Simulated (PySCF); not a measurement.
# AlNH6: core binding energies at several levels of theory, part 2 of 2

PySCF 2.14.0. Atoms count from 0. Earlier steps stand in the parts before.

## 8. Core holes by ΔSCF: SCAN, X2C

The job: settings as JSON, then the geometry in Å.

```
{"job": {"kind": "xps", "basis": "pcX-1"}, "charge": 0, "multiplicity": 1}
N     -0.975350    -0.120711     0.070760
Al     1.077190     0.125695    -0.090540
H     -1.371394     0.490668     0.786269
H     -1.220750    -1.079984     0.320343
H     -1.446900     0.095303    -0.808872
H      1.113748     1.672560    -0.525191
H      1.382419    -0.970834    -1.224773
H      1.496027    -0.232156     1.419294
```

With the program's defaults for keys left out, this is: delta-SCF UKS SCAN, pcX-1 on the ionised atom, pcseg-1 elsewhere, spin-free X2C.

The log of the run:

```text
ground state, core basis on atom 0 (N), 72 functions
  cycle   1  E = -301.13305189  |g| = 2.99e-01
  cycle   2  E = -301.13970174  |g| = 3.16e-01
  cycle   3  E = -301.15901717  |g| = 7.29e-02
  cycle   4  E = -301.16029021  |g| = 3.68e-03
  cycle   5  E = -301.16029360  |g| = 1.03e-03
  cycle   6  E = -301.16029315  |g| = 2.47e-04
  E(ground) = -301.19066507 Eh
hole in N 1s of atom 0
  cycle   1  E = -285.50088317  |g| = 1.84e+00
  cycle   2  E = -282.71138403  |g| = 2.48e+00
  cycle   3  E = -285.99940764  |g| = 5.55e-01
  cycle   4  E = -286.16377743  |g| = 9.47e-02
  cycle   5  E = -286.16694046  |g| = 1.97e-02
  cycle   6  E = -286.16726246  |g| = 5.83e-03
  cycle   7  E = -286.16729463  |g| = 2.70e-03
  cycle   8  E = -286.16730043  |g| = 6.63e-04
  cycle   9  E = -286.16730045  |g| = 1.22e-04
  E(ion) = -286.19787164 Eh   <S^2> = 0.7638   hole on atom = 1.000   binding energy = 407.975 eV
ground state, core basis on atom 1 (Al), 84 functions
  cycle   1  E = -301.23492194  |g| = 1.57e-01
  cycle   2  E = -301.23475361  |g| = 5.87e-02
  cycle   3  E = -301.23480717  |g| = 4.79e-02
  cycle   4  E = -301.23528862  |g| = 8.10e-03
  cycle   5  E = -301.23529841  |g| = 2.49e-04
  E(ground) = -301.23072671 Eh
hole in Al 1s of atom 1
  cycle   1  E = -242.69733469  |g| = 3.97e+00
  cycle   2  E = -243.19658934  |g| = 1.82e+00
  cycle   3  E = -243.63640675  |g| = 3.38e-01
  cycle   4  E = -243.67859100  |g| = 1.79e-01
  cycle   5  E = -243.69411488  |g| = 5.46e-02
  cycle   6  E = -243.69553832  |g| = 9.29e-03
  cycle   7  E = -243.69558644  |g| = 1.10e-03
  cycle   8  E = -243.69558844  |g| = 3.75e-04
  E(ion) = -243.69594268 Eh   <S^2> = 0.7522   hole on atom = 1.000   binding energy = 1565.601 eV
hole in Al 2p of atom 1
  cycle   1  E = -298.03271490  |g| = 1.06e+00
  cycle   2  E = -298.13231747  |g| = 7.73e-01
  cycle   3  E = -298.30045413  |g| = 9.16e-02
  cycle   4  E = -298.30292610  |g| = 6.92e-02
  cycle   5  E = -298.30492821  |g| = 2.19e-02
  cycle   6  E = -298.30517138  |g| = 3.08e-03
  cycle   7  E = -298.30517780  |g| = 2.21e-04
  E(ion) = -298.30801696 Eh   <S^2> = 0.7511   hole on atom = 1.003   binding energy = 79.531 eV
  2p3/2 = 79.157 eV   2p1/2 = 79.661 eV
```

Wall time 4.3 s (1 thread of Arm Neoverse V1, shared host); peak memory 0.38 GiB.

Binding energies by hole, beside the orbital energy of the ground state; the difference holds orbital relaxation and, for a density functional, its self-interaction error:

| hole | stands for | environment | ΔSCF (eV; 2p as the shell's mean) | −ε (eV) | ⟨S²⟩ |
| --- | --- | --- | --- | --- | --- |
| N1s on N0 | N0 | donor nitrogen of a Lewis adduct | 407.97 | 388.0 | 0.764 |
| Al1s on Al1 | Al1 | aluminium bonded to N, 3 H | 1565.60 | 1516.8 | 0.752 |
| Al2p on Al1 | Al1 | aluminium bonded to N, 3 H | 79.33 | 69.4 | 0.751 |

With the spin-orbit splitting: Al1 2p3/2 79.16, 2p1/2 79.66 eV. The table gives each 2p level as the mean over the whole 2p shell (two parts 2p3/2, one part 2p1/2), which differs a little from the single hole in the log.

## 9. X-ray photoelectron lines: SCAN, X2C

Settings changed since step 8:

```diff
@@ -1,2 +1,2 @@
-{"job": {"kind": "xps", "basis": "pcX-1"}, "charge": 0, "multiplicity": 1}
+{"job": {"kind": "xps", "basis": "def2-TZVP"}, "charge": 0, "multiplicity": 1}
 N     -0.975350    -0.120711     0.070760
```

Method: delta-SCF UKS SCAN, def2-TZVP on the ionised atom, pcseg-1 elsewhere, spin-free X2C.

The log of the run:

```text
ground state, core basis on atom 0 (N), 79 functions
  cycle   1  E = -301.15761995  |g| = 3.24e-01
  cycle   2  E = -301.15973254  |g| = 3.67e-01
  cycle   3  E = -301.18676861  |g| = 7.31e-02
  cycle   4  E = -301.18815457  |g| = 3.89e-03
  cycle   5  E = -301.18815913  |g| = 1.17e-03
  cycle   6  E = -301.18815920  |g| = 2.09e-04
  E(ground) = -301.21899978 Eh
hole in N 1s of atom 0
  cycle   1  E = -285.52795124  |g| = 1.79e+00
  cycle   2  E = -282.52602915  |g| = 2.33e+00
  cycle   3  E = -285.95598191  |g| = 6.30e-01
  cycle   4  E = -286.17611773  |g| = 8.53e-02
  cycle   5  E = -286.17882869  |g| = 2.53e-02
  cycle   6  E = -286.17944996  |g| = 7.79e-03
  cycle   7  E = -286.17949986  |g| = 3.02e-03
  cycle   8  E = -286.17950626  |g| = 7.27e-04
  cycle   9  E = -286.17950599  |g| = 1.33e-04
  E(ion) = -286.21001777 Eh   <S^2> = 0.7630   hole on atom = 1.000   binding energy = 408.415 eV
ground state, core basis on atom 1 (Al), 81 functions
  cycle   1  E = -301.19843283  |g| = 3.54e-02
  cycle   2  E = -301.19852562  |g| = 2.22e-02
  cycle   3  E = -301.19857345  |g| = 9.10e-04
  cycle   4  E = -301.19857484  |g| = 4.55e-04
  E(ground) = -301.19514863 Eh
hole in Al 1s of atom 1
  cycle   1  E = -242.64694763  |g| = 2.89e+00
  cycle   2  E = -243.13679952  |g| = 1.49e+00
  cycle   3  E = -243.52473649  |g| = 2.23e-01
  cycle   4  E = -243.54814720  |g| = 1.38e-01
  cycle   5  E = -243.55665800  |g| = 4.21e-02
  cycle   6  E = -243.55762881  |g| = 3.19e-03
  cycle   7  E = -243.55763358  |g| = 7.93e-04
  cycle   8  E = -243.55763460  |g| = 3.31e-04
  E(ion) = -243.55886646 Eh   <S^2> = 0.7519   hole on atom = 1.000   binding energy = 1568.363 eV
hole in Al 2p of atom 1
  cycle   1  E = -297.99494254  |g| = 1.04e+00
  cycle   2  E = -298.10703595  |g| = 6.93e-01
  cycle   3  E = -298.25635134  |g| = 9.16e-02
  cycle   4  E = -298.26008062  |g| = 5.85e-02
  cycle   5  E = -298.26151822  |g| = 1.55e-02
  cycle   6  E = -298.26165160  |g| = 1.69e-03
  cycle   7  E = -298.26165299  |g| = 3.72e-04
  E(ion) = -298.26602038 Eh   <S^2> = 0.7512   hole on atom = 1.003   binding energy = 79.706 eV
  2p3/2 = 79.342 eV   2p1/2 = 79.836 eV
```

Wall time 5.1 s (1 thread of Arm Neoverse V1, shared host); peak memory 0.38 GiB.

The holes in one table. −ε is the ground-state orbital energy:

| hole | stands for | environment | ΔSCF (eV; 2p as the shell's mean) | −ε (eV) | ⟨S²⟩ |
| --- | --- | --- | --- | --- | --- |
| N1s on N0 | N0 | donor nitrogen of a Lewis adduct | 408.42 | 388.0 | 0.763 |
| Al1s on Al1 | Al1 | aluminium bonded to N, 3 H | 1568.36 | 1517.5 | 0.752 |
| Al2p on Al1 | Al1 | aluminium bonded to N, 3 H | 79.51 | 69.5 | 0.751 |

With the spin-orbit splitting: Al1 2p3/2 79.34, 2p1/2 79.84 eV. The table gives each 2p level as the mean over the whole 2p shell (two parts 2p3/2, one part 2p1/2), which differs a little from the single hole in the log.

## 10. X-ray photoelectron lines: SCAN, non-relativistic

Settings changed since step 9:

```diff
@@ -1,2 +1,2 @@
-{"job": {"kind": "xps", "basis": "def2-TZVP"}, "charge": 0, "multiplicity": 1}
+{"job": {"kind": "xps", "x2c": false}, "charge": 0, "multiplicity": 1}
 N     -0.975350    -0.120711     0.070760
```

Method: delta-SCF UKS SCAN, pcX-2 on the ionised atom, pcseg-1 elsewhere, non-relativistic.

The log of the run:

```text
ground state, core basis on atom 0 (N), 93 functions
  cycle   1  E = -300.73068700  |g| = 3.24e-01
  cycle   2  E = -300.73388393  |g| = 3.60e-01
  cycle   3  E = -300.75915414  |g| = 7.70e-02
  cycle   4  E = -300.76061037  |g| = 5.28e-03
  cycle   5  E = -300.76061711  |g| = 1.33e-03
  cycle   6  E = -300.76061759  |g| = 3.28e-04
  E(ground) = -300.79097408 Eh
hole in N 1s of atom 0
  cycle   1  E = -285.10659855  |g| = 1.84e+00
  cycle   2  E = -282.07904738  |g| = 2.55e+00
  cycle   3  E = -285.60696452  |g| = 5.47e-01
  cycle   4  E = -285.77434745  |g| = 9.96e-02
  cycle   5  E = -285.77768342  |g| = 1.99e-02
  cycle   6  E = -285.77802508  |g| = 7.62e-03
  cycle   7  E = -285.77807059  |g| = 2.89e-03
  cycle   8  E = -285.77807677  |g| = 6.93e-04
  cycle   9  E = -285.77807612  |g| = 1.65e-04
  E(ion) = -285.80834325 Eh   <S^2> = 0.7642   hole on atom = 1.000   binding energy = 407.698 eV
ground state, core basis on atom 1 (Al), 104 functions
  cycle   1  E = -300.77942403  |g| = 3.03e-02
  cycle   2  E = -300.77947051  |g| = 1.48e-02
  cycle   3  E = -300.77948776  |g| = 6.73e-03
  cycle   4  E = -300.77949587  |g| = 2.95e-03
  cycle   5  E = -300.77949708  |g| = 8.80e-05
  E(ground) = -300.77646434 Eh
hole in Al 1s of atom 1
  cycle   1  E = -242.36527202  |g| = 3.95e+00
  cycle   2  E = -242.85047263  |g| = 1.83e+00
  cycle   3  E = -243.29816149  |g| = 3.48e-01
  cycle   4  E = -243.34232054  |g| = 1.82e-01
  cycle   5  E = -243.35812646  |g| = 5.71e-02
  cycle   6  E = -243.35961865  |g| = 1.24e-02
  cycle   7  E = -243.35970034  |g| = 1.23e-03
  cycle   8  E = -243.35970131  |g| = 3.96e-04
  E(ion) = -243.35969464 Eh   <S^2> = 0.7521   hole on atom = 1.000   binding energy = 1562.390 eV
hole in Al 2p of atom 1
  cycle   1  E = -297.57915969  |g| = 1.06e+00
  cycle   2  E = -297.67686357  |g| = 7.83e-01
  cycle   3  E = -297.84759326  |g| = 9.60e-02
  cycle   4  E = -297.85016676  |g| = 7.05e-02
  cycle   5  E = -297.85217301  |g| = 2.48e-02
  cycle   6  E = -297.85247238  |g| = 3.75e-03
  cycle   7  E = -297.85248094  |g| = 3.82e-04
  E(ion) = -297.85670898 Eh   <S^2> = 0.7514   hole on atom = 1.003   binding energy = 79.451 eV
  2p3/2 = 79.090 eV   2p1/2 = 79.584 eV
```

Wall time 5.6 s (1 thread of Arm Neoverse V1, shared host); peak memory 0.38 GiB.

The holes in one table. −ε is the ground-state orbital energy:

| hole | stands for | environment | ΔSCF (eV; 2p as the shell's mean) | −ε (eV) | ⟨S²⟩ |
| --- | --- | --- | --- | --- | --- |
| N1s on N0 | N0 | donor nitrogen of a Lewis adduct | 407.70 | 387.9 | 0.764 |
| Al1s on Al1 | Al1 | aluminium bonded to N, 3 H | 1562.39 | 1513.8 | 0.752 |
| Al2p on Al1 | Al1 | aluminium bonded to N, 3 H | 79.25 | 69.4 | 0.751 |

With the spin-orbit splitting: Al1 2p3/2 79.09, 2p1/2 79.58 eV. The table gives each 2p level as the mean over the whole 2p shell (two parts 2p3/2, one part 2p1/2), which differs a little from the single hole in the log.

## 11. Outcome

What follows sums up all 2 parts.

| quantity | value |
| --- | --- |
| point group | C3v |
| rotational constants (main isotopes) | 48.88, 8.92, 8.92 GHz |
| N1s binding energies, SCAN/pcX-2 | N0 407.90 eV |
| Al1s binding energies, SCAN/pcX-2 | Al1 1565.55 eV |
| Al2p binding energies, SCAN/pcX-2 | Al1 79.21 eV |
| N1s binding energies, B3LYP/pcX-2 | N0 407.86 eV |
| Al1s binding energies, B3LYP/pcX-2 | Al1 1564.50 eV |
| Al2p binding energies, B3LYP/pcX-2 | Al1 79.36 eV |
| N1s binding energies, PBE0/pcX-2 | N0 407.35 eV |
| Al1s binding energies, PBE0/pcX-2 | Al1 1563.60 eV |
| Al2p binding energies, PBE0/pcX-2 | Al1 79.00 eV |
| N1s binding energies, PBE/pcX-2 | N0 406.97 eV |
| Al1s binding energies, PBE/pcX-2 | Al1 1562.67 eV |
| Al2p binding energies, PBE/pcX-2 | Al1 78.81 eV |
| N1s binding energies, HF/pcX-2 | N0 407.71 eV |
| Al1s binding energies, HF/pcX-2 | Al1 1566.09 eV |
| Al2p binding energies, HF/pcX-2 | Al1 78.48 eV |
| N1s binding energies, SCAN/pcX-1 | N0 407.97 eV |
| Al1s binding energies, SCAN/pcX-1 | Al1 1565.60 eV |
| Al2p binding energies, SCAN/pcX-1 | Al1 79.33 eV |
| N1s binding energies, SCAN/def2-TZVP | N0 408.42 eV |
| Al1s binding energies, SCAN/def2-TZVP | Al1 1568.36 eV |
| Al2p binding energies, SCAN/def2-TZVP | Al1 79.51 eV |
| N1s binding energies, SCAN/pcX-2, non-relativistic | N0 407.70 eV |
| Al1s binding energies, SCAN/pcX-2, non-relativistic | Al1 1562.39 eV |
| Al2p binding energies, SCAN/pcX-2, non-relativistic | Al1 79.25 eV |

**Reading.** Relaxing lowered the energy by 0.089 eV in 6 steps; the close pair that moved most is N0–Al1, from 2.029 to 2.074 Å.
